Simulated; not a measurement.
# CH₄O₃S: geometry and frequencies at several levels, part 2 of 3

The task, for CH₄O₃S: geometry and frequencies at several levels.

Gaussian bases. Earlier steps stand in the parts before.

### Step 5. Relaxation, HF/6-31G*

File input.yaml:

```yaml
crystal:
  periodic: [false, false, false]
  atoms:
    - { symbol: C, position_ang: [-1.55222096, -0.35367202, -0.6561628] }
    - { symbol: S, position_ang: [0.02006906, 0.11462078, 0.0799823] }
    - { symbol: O, position_ang: [-0.01931525, -0.13643673, 1.53252874] }
    - { symbol: O, position_ang: [0.42504762, 1.40684737, -0.47985491] }
    - { symbol: O, position_ang: [0.9914629, -1.06465255, -0.59370034] }
    - { symbol: H, position_ang: [-1.82764254, -1.35872833, -0.29031095] }
    - { symbol: H, position_ang: [-2.29179236, 0.40243725, -0.3327354] }
    - { symbol: H, position_ang: [-1.43243346, -0.33717453, -1.75431025] }
    - { symbol: H, position_ang: [1.36111499, -1.55355124, 0.17345361] }
basis:
  gaussian: { orbitals: "6-31G*" }
hamiltonian:
  xc: hf
relax:
  f_tol: 0.002
  max_steps: 150
```

On the command line:

```
$ dft run input.yaml --threads 4 --pin off --max-ram 10240MiB --backend cpu --events-out ev --progress --plain --runs-dir out
```

The log of the run:

```text
Warning: RAYON_NUM_THREADS=4 ignored (pool sized by the plan → 4); use --threads N
The last accepted step is kept in <dir> (removed where the run ends without a failure and the disk answers)
Engine: dft, x86_64-unknown-linux-gnu
Functional definition: HF
  exchange = exact_x
  correlation = 0
891 factors; integrals over basis functions are off by at most 4.4e-4 eV
mean field evaluation 1: about -18013.2358 eV, gradient 5.7e1 eV
mean field evaluation 2: about -18013.3542 eV, gradient 5.8e1 eV
mean field evaluation 4: about -18019.4880 eV, gradient 4.3e0 eV
mean field evaluation 8: about -18019.5464 eV, gradient 4.3e-1 eV
mean field -18019.54693932 eV, -662.2061359324 hartree, gradient 1.8e-5 eV, S^2 0.000000; 0 other end points of the search recorded, 0 dependent functions left out
the calculation of the forces begins
reference -18019.54693932 eV, -662.2061359324 hartree; 25, 25 occupied and 62, 62 virtual orbitals, 891 factors
relax step   1: F+E_penalty+E_count = -18019.54693932 eV  Δ(F+E_penalty+E_count) = +0.000e0 eV  max|allowed force component| = 3.062e0 eV/Å  Δτ_max = 0.0000 Å  (37 SCF iters, accepted)
these checks for a lower state are left out or cut short: starts, cluster_reference, orbital_swaps, neighbouring_geometries, increment
891 factors; integrals over basis functions are off by at most 4.1e-4 eV
mean field evaluation 16: about -18019.7955 eV, gradient 6.4e-1 eV
mean field -18019.79665572 eV, -662.2153128409 hartree, gradient 2.7e-5 eV, S^2 0.000000; 0 other end points of the search recorded, 0 dependent functions left out
the calculation of the forces begins
reference -18019.79665572 eV, -662.2153128409 hartree; 25, 25 occupied and 62, 62 virtual orbitals, 891 factors
relax step   2: F+E_penalty+E_count = -18019.79665572 eV  Δ(F+E_penalty+E_count) = -2.497e-1 eV  max|allowed force component| = 1.626e0 eV/Å  Δτ_max = 0.0347 Å  (35 SCF iters, accepted)
these checks for a lower state are left out or cut short: starts, cluster_reference, orbital_swaps, neighbouring_geometries, increment
891 factors; integrals over basis functions are off by at most 4.0e-4 eV
mean field -18019.88040131 eV, -662.2183904344 hartree, gradient 2.6e-5 eV, S^2 0.000000; 0 other end points of the search recorded, 0 dependent functions left out
the calculation of the forces begins
reference -18019.88040131 eV, -662.2183904344 hartree; 25, 25 occupied and 62, 62 virtual orbitals, 891 factors
relax step   3: F+E_penalty+E_count = -18019.88040131 eV  Δ(F+E_penalty+E_count) = -8.375e-2 eV  max|allowed force component| = 4.229e-1 eV/Å  Δτ_max = 0.0446 Å  (34 SCF iters, accepted)
these checks for a lower state are left out or cut short: starts, cluster_reference, orbital_swaps, neighbouring_geometries, increment
891 factors; integrals over basis functions are off by at most 4.0e-4 eV
mean field evaluation 32: about -18019.8846 eV, gradient 3.4e-3 eV
mean field -18019.88463327 eV, -662.2185459562 hartree, gradient 2.5e-5 eV, S^2 0.000000; 0 other end points of the search recorded, 0 dependent functions left out
the calculation of the forces begins
reference -18019.88463327 eV, -662.2185459562 hartree; 25, 25 occupied and 62, 62 virtual orbitals, 891 factors
relax step   4: F+E_penalty+E_count = -18019.88463327 eV  Δ(F+E_penalty+E_count) = -4.232e-3 eV  max|allowed force component| = 1.114e-1 eV/Å  Δτ_max = 0.0119 Å  (36 SCF iters, accepted)
these checks for a lower state are left out or cut short: starts, cluster_reference, orbital_swaps, neighbouring_geometries, increment
891 factors; integrals over basis functions are off by at most 4.0e-4 eV
mean field -18019.88541797 eV, -662.2185747934 hartree, gradient 1.0e-5 eV, S^2 0.000000; 0 other end points of the search recorded, 0 dependent functions left out
the calculation of the forces begins
reference -18019.88541797 eV, -662.2185747934 hartree; 25, 25 occupied and 62, 62 virtual orbitals, 891 factors
relax step   5: F+E_penalty+E_count = -18019.88541797 eV  Δ(F+E_penalty+E_count) = -7.847e-4 eV  max|allowed force component| = 5.573e-2 eV/Å  Δτ_max = 0.0063 Å  (27 SCF iters, accepted)
these checks for a lower state are left out or cut short: starts, cluster_reference, orbital_swaps, neighbouring_geometries, increment
891 factors; integrals over basis functions are off by at most 4.0e-4 eV
mean field -18019.88583754 eV, -662.2185902123 hartree, gradient 1.2e-5 eV, S^2 0.000000; 0 other end points of the search recorded, 0 dependent functions left out
the calculation of the forces begins
reference -18019.88583754 eV, -662.2185902123 hartree; 25, 25 occupied and 62, 62 virtual orbitals, 891 factors
relax step   6: F+E_penalty+E_count = -18019.88583754 eV  Δ(F+E_penalty+E_count) = -4.196e-4 eV  max|allowed force component| = 1.987e-2 eV/Å  Δτ_max = 0.0068 Å  (26 SCF iters, accepted)
these checks for a lower state are left out or cut short: starts, cluster_reference, orbital_swaps, neighbouring_geometries, increment
891 factors; integrals over basis functions are off by at most 4.0e-4 eV
mean field -18019.88588907 eV, -662.2185921059 hartree, gradient 1.1e-5 eV, S^2 0.000000; 0 other end points of the search recorded, 0 dependent functions left out
the calculation of the forces begins
reference -18019.88588907 eV, -662.2185921059 hartree; 25, 25 occupied and 62, 62 virtual orbitals, 891 factors
relax step   7: F+E_penalty+E_count = -18019.88588907 eV  Δ(F+E_penalty+E_count) = -5.153e-5 eV  max|allowed force component| = 6.472e-2 eV/Å  Δτ_max = 0.0050 Å  (27 SCF iters, accepted)
these checks for a lower state are left out or cut short: starts, cluster_reference, orbital_swaps, neighbouring_geometries, increment
891 factors; integrals over basis functions are off by at most 4.0e-4 eV
mean field -18019.88597577 eV, -662.2185952922 hartree, gradient 1.1e-5 eV, S^2 0.000000; 0 other end points of the search recorded, 0 dependent functions left out
the calculation of the forces begins
reference -18019.88597577 eV, -662.2185952922 hartree; 25, 25 occupied and 62, 62 virtual orbitals, 891 factors
relax step   8: F+E_penalty+E_count = -18019.88597577 eV  Δ(F+E_penalty+E_count) = -8.670e-5 eV  max|allowed force component| = 1.940e-2 eV/Å  Δτ_max = 0.0025 Å  (27 SCF iters, accepted)
these checks for a lower state are left out or cut short: starts, cluster_reference, orbital_swaps, neighbouring_geometries, increment
891 factors; integrals over basis functions are off by at most 4.0e-4 eV
mean field evaluation 64: about -18019.8860 eV, gradient 2.3e-5 eV
mean field -18019.88602393 eV, -662.2185970620 hartree, gradient 2.3e-5 eV, S^2 0.000000; 0 other end points of the search recorded, 0 dependent functions left out
the calculation of the forces begins
reference -18019.88602393 eV, -662.2185970620 hartree; 25, 25 occupied and 62, 62 virtual orbitals, 891 factors
relax step   9: F+E_penalty+E_count = -18019.88602393 eV  Δ(F+E_penalty+E_count) = -4.816e-5 eV  max|allowed force component| = 1.158e-2 eV/Å  Δτ_max = 0.0059 Å  (26 SCF iters, accepted)
these checks for a lower state are left out or cut short: starts, cluster_reference, orbital_swaps, neighbouring_geometries, increment
891 factors; integrals over basis functions are off by at most 4.0e-4 eV
mean field -18019.88608011 eV, -662.2185991266 hartree, gradient 2.6e-5 eV, S^2 0.000000; 0 other end points of the search recorded, 0 dependent functions left out
the calculation of the forces begins
reference -18019.88608011 eV, -662.2185991266 hartree; 25, 25 occupied and 62, 62 virtual orbitals, 891 factors
relax step  10: F+E_penalty+E_count = -18019.88608011 eV  Δ(F+E_penalty+E_count) = -5.618e-5 eV  max|allowed force component| = 2.854e-2 eV/Å  Δτ_max = 0.0155 Å  (36 SCF iters, accepted)
these checks for a lower state are left out or cut short: starts, cluster_reference, orbital_swaps, neighbouring_geometries, increment
891 factors; integrals over basis functions are off by at most 4.0e-4 eV
mean field -18019.88609076 eV, -662.2185995179 hartree, gradient 1.9e-5 eV, S^2 0.000000; 0 other end points of the search recorded, 0 dependent functions left out
the calculation of the forces begins
reference -18019.88609076 eV, -662.2185995179 hartree; 25, 25 occupied and 62, 62 virtual orbitals, 891 factors
relax step  11: F+E_penalty+E_count = -18019.88609076 eV  Δ(F+E_penalty+E_count) = -1.065e-5 eV  max|allowed force component| = 5.684e-3 eV/Å  Δτ_max = 0.0052 Å  (26 SCF iters, accepted)
these checks for a lower state are left out or cut short: starts, cluster_reference, orbital_swaps, neighbouring_geometries, increment
891 factors; integrals over basis functions are off by at most 4.0e-4 eV
mean field -18019.88609345 eV, -662.2185996168 hartree, gradient 8.1e-5 eV, S^2 0.000000; 0 other end points of the search recorded, 0 dependent functions left out
the calculation of the forces begins
reference -18019.88609345 eV, -662.2185996168 hartree; 25, 25 occupied and 62, 62 virtual orbitals, 891 factors
relax step  12: F+E_penalty+E_count = -18019.88609345 eV  Δ(F+E_penalty+E_count) = -2.693e-6 eV  max|allowed force component| = 4.361e-3 eV/Å  Δτ_max = 0.0012 Å  (22 SCF iters, accepted)
these checks for a lower state are left out or cut short: starts, cluster_reference, orbital_swaps, neighbouring_geometries, increment
891 factors; integrals over basis functions are off by at most 4.0e-4 eV
mean field -18019.88609675 eV, -662.2185997381 hartree, gradient 8.2e-5 eV, S^2 0.000000; 0 other end points of the search recorded, 0 dependent functions left out
the calculation of the forces begins
reference -18019.88609675 eV, -662.2185997381 hartree; 25, 25 occupied and 62, 62 virtual orbitals, 891 factors
relax step  13: F+E_penalty+E_count = -18019.88609675 eV  Δ(F+E_penalty+E_count) = -3.301e-6 eV  max|allowed force component| = 1.758e-3 eV/Å  Δτ_max = 0.0008 Å  (23 SCF iters, accepted)
891 factors; integrals over basis functions are off by at most 4.0e-4 eV
mean field evaluation 96: about -18019.8861 eV, gradient 2.9e-5 eV
mean field -18019.88609675 eV, -662.2185997381 hartree, gradient 8.2e-5 eV, S^2 0.000000; 1 other end points of the search recorded, 0 dependent functions left out
the calculation of the forces begins
reference -18019.88609675 eV, -662.2185997381 hartree; 25, 25 occupied and 62, 62 virtual orbitals, 891 factors
Total energy: -18019.88609675 eV, -662.2185997381 hartree
Atom 0 at    -1.538258    -0.349460    -0.652480 Å, force     0.000855    -0.000399    -0.000544 eV/Å
Atom 1 at     0.011485     0.088773     0.065241 Å, force    -0.000094     0.000433     0.000413 eV/Å
Atom 2 at    -0.022783    -0.131978     1.475128 Å, force     0.000240    -0.000218    -0.000138 eV/Å
Atom 3 at     0.423463     1.340703    -0.462015 Å, force    -0.000070    -0.000225    -0.000330 eV/Å
Atom 4 at     0.940473    -1.047740    -0.545064 Å, force    -0.000676     0.000242     0.001758 eV/Å
Atom 5 at    -1.822445    -1.332677    -0.308559 Å, force    -0.000019    -0.000041    -0.000072 eV/Å
Atom 6 at    -2.260557     0.387022    -0.328673 Å, force     0.000233     0.000105     0.000240 eV/Å
Atom 7 at    -1.441829    -0.327391    -1.728061 Å, force    -0.000290    -0.000004    -0.000170 eV/Å
Atom 8 at     1.384740    -1.507563     0.163373 Å, force    -0.000179     0.000107    -0.001157 eV/Å
Dipole moment:    -0.383576    -0.671135    -0.254267 e Å
```

Run time: 5 s. Hardware: 4 threads of Intel Xeon 6975P-C (Granite Rapids), shared host; peak memory 0.17 GiB.

The steps of the relaxation:

```
step  E - E(step 1) (eV)  largest force component (eV/Å)
   1              0.0000                          3.0620
   2             -0.2497                          1.6263
   3             -0.3335                          0.4229
   4             -0.3377                          0.1114
   5             -0.3385                          0.0557
   6             -0.3389                          0.0199
   7             -0.3390                          0.0647
   8             -0.3390                          0.0194
   9             -0.3391                          0.0116
  10             -0.3391                          0.0285
  11             -0.3392                          0.0057
  12             -0.3392                          0.0044
  13             -0.3392                          0.0018
```

Step 1 is the start.

Before: Bond lengths: C1–S2 1.798 Å, S2–O3 1.475 Å, S2–O4 1.465 Å, S2–O5 1.670 Å, C1–H6 1.104 Å, C1–H7 1.106 Å, C1–H8 1.105 Å, O5–H9 0.982 Å. Angles: C1–S2–O3 109.6°, C1–S2–O4 108.4°, C1–S2–O5 99.2°, O3–S2–O4 122.3°, O3–S2–O5 107.0°, O4–S2–O5 107.9°, S2–C1–H6 108.6°, S2–C1–H7 106.7°, S2–C1–H8 108.0°, H6–C1–H7 111.0°, H6–C1–H8 111.7°, H7–C1–H8 110.7°, S2–O5–H9 104.8°.

After: Bond lengths: C1–S2 1.763 Å, S2–O3 1.427 Å, S2–O4 1.420 Å, S2–O5 1.590 Å, C1–H6 1.080 Å, C1–H7 1.081 Å, C1–H8 1.080 Å, O5–H9 0.954 Å. Angles: C1–S2–O3 110.0°, C1–S2–O4 108.9°, C1–S2–O5 100.4°, O3–S2–O4 120.7°, O3–S2–O5 106.4°, O4–S2–O5 108.6°, S2–C1–H6 109.1°, S2–C1–H7 107.2°, S2–C1–H8 108.8°, H6–C1–H7 110.4°, H6–C1–H8 111.1°, H7–C1–H8 110.1°, S2–O5–H9 109.4°.

### Step 6. Frequencies, HF/6-31G*

File input.yaml:

```yaml
crystal:
  periodic: [false, false, false]
  atoms:
    - { symbol: C, position_ang: [-1.53825759, -0.34945958, -0.65247967] }
    - { symbol: S, position_ang: [0.01148522, 0.08877289, 0.06524072] }
    - { symbol: O, position_ang: [-0.02278263, -0.13197775, 1.47512771] }
    - { symbol: O, position_ang: [0.42346341, 1.34070327, -0.46201522] }
    - { symbol: O, position_ang: [0.94047298, -1.04774029, -0.54506395] }
    - { symbol: H, position_ang: [-1.82244474, -1.33267684, -0.30855855] }
    - { symbol: H, position_ang: [-2.26055703, 0.38702183, -0.32867308] }
    - { symbol: H, position_ang: [-1.44182921, -0.32739075, -1.72806142] }
    - { symbol: H, position_ang: [1.38473959, -1.50756278, 0.16337346] }
basis:
  gaussian: { orbitals: "6-31G*" }
hamiltonian:
  xc: hf
phonons: {}
```

On the command line:

```
$ dft run input.yaml --threads 4 --pin off --max-ram 10240MiB --backend cpu --events-out ev --progress --plain --runs-dir out
```

The log of the run, cut to the lines that bear on the results:

```text
Warning: RAYON_NUM_THREADS=4 ignored (pool sized by the plan → 4); use --threads N
[...]
[... 1 set-up line as earlier in the session ...]
[...]
888 factors; integrals over basis functions are off by at most 4.0e-4 eV
[...]
mean field -18019.88607069 eV, -662.2185987803 hartree, gradient 1.4e-5 eV, S^2 0.000000; 0 other end points of the search recorded, 0 dependent functions left out
[...]
reference -18019.88607069 eV, -662.2185987803 hartree; 25, 25 occupied and 62, 62 virtual orbitals, 888 factors
[...]
Atom 6 at    -2.260557     0.387022    -0.328673 Å, force     0.000238     0.000098     0.000239 eV/Å
Atom 7 at    -1.441829    -0.327391    -1.728061 Å, force    -0.000297     0.000004    -0.000165 eV/Å
Atom 8 at     1.384740    -1.507563     0.163373 Å, force    -0.000189     0.000106    -0.001165 eV/Å
Dipole moment:    -0.383575    -0.671135    -0.254268 e Å
Vibrations: 179.22 229.56 343.36 345.16 477.43 542.36 571.80 832.73 946.42 1104.03 1113.29 1251.26 1315.07 1507.35 1535.88 1597.88 1598.74 3252.40 3351.22 3362.15 4036.18 cm⁻¹, zero-point energy 1.828362 eV
```

It took 15 s on 4 threads of Intel Xeon 6975P-C (Granite Rapids), shared host; peak memory 0.17 GiB.

Harmonic frequencies (cm⁻¹; negative: imaginary): 179, 230, 343, 345, 477, 542, 572, 833, 946, 1104, 1113, 1251, 1315, 1507, 1536, 1598, 1599, 3252, 3351, 3362, 4036.

### Step 7. Relaxation, LDA/def2-SVP

File input.yaml:

```yaml
crystal:
  periodic: [false, false, false]
  atoms:
    - { symbol: C, position_ang: [-1.55222096, -0.35367202, -0.6561628] }
    - { symbol: S, position_ang: [0.02006906, 0.11462078, 0.0799823] }
    - { symbol: O, position_ang: [-0.01931525, -0.13643673, 1.53252874] }
    - { symbol: O, position_ang: [0.42504762, 1.40684737, -0.47985491] }
    - { symbol: O, position_ang: [0.9914629, -1.06465255, -0.59370034] }
    - { symbol: H, position_ang: [-1.82764254, -1.35872833, -0.29031095] }
    - { symbol: H, position_ang: [-2.29179236, 0.40243725, -0.3327354] }
    - { symbol: H, position_ang: [-1.43243346, -0.33717453, -1.75431025] }
    - { symbol: H, position_ang: [1.36111499, -1.55355124, 0.17345361] }
basis:
  gaussian: { orbitals: def2-SVP }
hamiltonian:
  xc: lda
relax:
  f_tol: 0.002
  max_steps: 150
```

On the command line:

```
$ dft run input.yaml --threads 4 --pin off --max-ram 10240MiB --backend cpu --events-out ev --progress --plain --runs-dir out
```

The log of the run, cut to the lines that bear on the results:

```text
Warning: RAYON_NUM_THREADS=4 ignored (pool sized by the plan → 4); use --threads N
[...]
Functional definition: SPW92
[...]
1024 factors; their error is unknown
[...]
mean field -17977.12087971 eV, -660.6470069993 hartree, gradient 2.9e-5 eV, S^2 0.000000; 0 other end points of the search recorded, 0 dependent functions left out
[...]
reference -17977.12090384 eV, -660.6470078859 hartree; 25, 25 occupied and 69, 69 virtual orbitals, 1024 factors
[...]
Atom 4 at     0.964886    -1.056468    -0.583843 Å, force     0.000074    -0.000942     0.000754 eV/Å
Atom 5 at    -1.815736    -1.360953    -0.291998 Å, force    -0.000805     0.000251    -0.000238 eV/Å
Atom 6 at    -2.275243     0.404927    -0.320145 Å, force     0.000501    -0.000433     0.000331 eV/Å
Atom 7 at    -1.426731    -0.327930    -1.753631 Å, force    -0.000169    -0.000273    -0.000109 eV/Å
Atom 8 at     1.351772    -1.531200     0.185771 Å, force    -0.001113     0.001195    -0.001224 eV/Å
Dipole moment:    -0.355310    -0.556230    -0.188993 e Å
```

Wall time 2.9 s (4 threads of Intel Xeon 6975P-C (Granite Rapids), shared host); peak memory 0.14 GiB.

The steps of the relaxation:

```
step  energy from step 1 (eV)  largest force component (eV/Å)
   1                   0.0000                          0.7717
   2                  -0.0215                          0.4077
   3                  -0.0331                          0.0816
   4                  -0.0333                          0.0353
   5                  -0.0334                          0.0064
   6                  -0.0334                          0.0112
   7                  -0.0334                          0.0054
   8                  -0.0334                          0.0052
   9                  -0.0334                          0.0014
```

Step 1 is the start.

Before: Bond lengths: C1–S2 1.798 Å, S2–O3 1.475 Å, S2–O4 1.465 Å, S2–O5 1.670 Å, C1–H6 1.104 Å, C1–H7 1.106 Å, C1–H8 1.105 Å, O5–H9 0.982 Å. Angles: C1–S2–O3 109.6°, C1–S2–O4 108.4°, C1–S2–O5 99.2°, O3–S2–O4 122.3°, O3–S2–O5 107.0°, O4–S2–O5 107.9°, S2–C1–H6 108.6°, S2–C1–H7 106.7°, S2–C1–H8 108.0°, H6–C1–H7 111.0°, H6–C1–H8 111.7°, H7–C1–H8 110.7°, S2–O5–H9 104.8°.

After: Bond lengths: C1–S2 1.769 Å, S2–O3 1.463 Å, S2–O4 1.453 Å, S2–O5 1.636 Å, C1–H6 1.107 Å, C1–H7 1.108 Å, C1–H8 1.107 Å, O5–H9 0.984 Å. Angles: C1–S2–O3 109.8°, C1–S2–O4 108.4°, C1–S2–O5 99.5°, O3–S2–O4 122.1°, O3–S2–O5 106.4°, O4–S2–O5 108.3°, S2–C1–H6 108.9°, S2–C1–H7 106.6°, S2–C1–H8 108.2°, H6–C1–H7 110.9°, H6–C1–H8 111.6°, H7–C1–H8 110.4°, S2–O5–H9 105.0°.

### Step 8. Frequencies, LDA/def2-SVP

File input.yaml:

```yaml
crystal:
  periodic: [false, false, false]
  atoms:
    - { symbol: C, position_ang: [-1.53663199, -0.35201956, -0.65186504] }
    - { symbol: S, position_ang: [0.01309465, 0.10392491, 0.06830769] }
    - { symbol: O, position_ang: [-0.01730293, -0.14703985, 1.50879982] }
    - { symbol: O, position_ang: [0.4161823, 1.38644833, -0.4825063] }
    - { symbol: O, position_ang: [0.96488579, -1.05646758, -0.58384258] }
    - { symbol: H, position_ang: [-1.81573583, -1.3609535, -0.29199834] }
    - { symbol: H, position_ang: [-2.27524287, 0.404927, -0.32014536] }
    - { symbol: H, position_ang: [-1.42673097, -0.32792958, -1.7536305] }
    - { symbol: H, position_ang: [1.35177185, -1.53120017, 0.18577061] }
basis:
  gaussian: { orbitals: def2-SVP }
hamiltonian:
  xc: lda
phonons: {}
```

On the command line:

```
$ dft run input.yaml --threads 4 --pin off --max-ram 10240MiB --backend cpu --events-out ev --progress --plain --runs-dir out
```

The log of the run, cut to the lines that bear on the results:

```text
Warning: RAYON_NUM_THREADS=4 ignored (pool sized by the plan → 4); use --threads N
[...]
[... 1 set-up line as earlier in the session ...]
[...]
1024 factors; their error is unknown
[...]
mean field -17977.15429678 eV, -660.6482350540 hartree, gradient 3.9e-5 eV, S^2 0.000000; 0 other end points of the search recorded, 0 dependent functions left out
[...]
reference -17977.15432080 eV, -660.6482359367 hartree; 25, 25 occupied and 69, 69 virtual orbitals, 1024 factors
[...]
Atom 6 at    -2.275243     0.404927    -0.320145 Å, force     0.000467    -0.000430     0.000366 eV/Å
Atom 7 at    -1.426731    -0.327930    -1.753631 Å, force    -0.000226    -0.000391    -0.000098 eV/Å
Atom 8 at     1.351772    -1.531200     0.185771 Å, force    -0.001297     0.001602    -0.001129 eV/Å
Dipole moment:    -0.355309    -0.556230    -0.188994 e Å
Vibrations: 168.28 223.29 295.17 304.40 393.87 456.86 492.16 724.56 800.86 908.00 930.23 1046.54 1173.81 1245.54 1342.21 1348.36 1395.75 2992.32 3123.20 3132.39 3654.80 cm⁻¹, zero-point energy 1.621256 eV
```

It took 10 s on 4 threads of Intel Xeon 6975P-C (Granite Rapids), shared host; peak memory 0.14 GiB.

Harmonic frequencies (cm⁻¹; negative: imaginary): 168, 223, 295, 304, 394, 457, 492, 725, 801, 908, 930, 1047, 1174, 1246, 1342, 1348, 1396, 2992, 3123, 3132, 3655.

(Continued in part 3 of 3.)
